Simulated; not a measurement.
# Rock-salt LiH: surface energy of the (100) face (lowest termination tried) by level of theory

No measured value is used here.

Q: Put these levels in order of the surface energy of the (100) face (lowest termination tried) that they give for rock-salt LiH, smallest first: PBE, PBEsol, r²SCAN.

A: PBE (0.32 J/m²), r²SCAN (0.37 J/m²), PBEsol (0.39 J/m²)

Computed faces are unreconstructed. Each level is taken at its own relaxed cell. The program's density-functional and Hartree–Fock values are scalar-relativistic unless marked +SOC, with PAW data made under PBE.
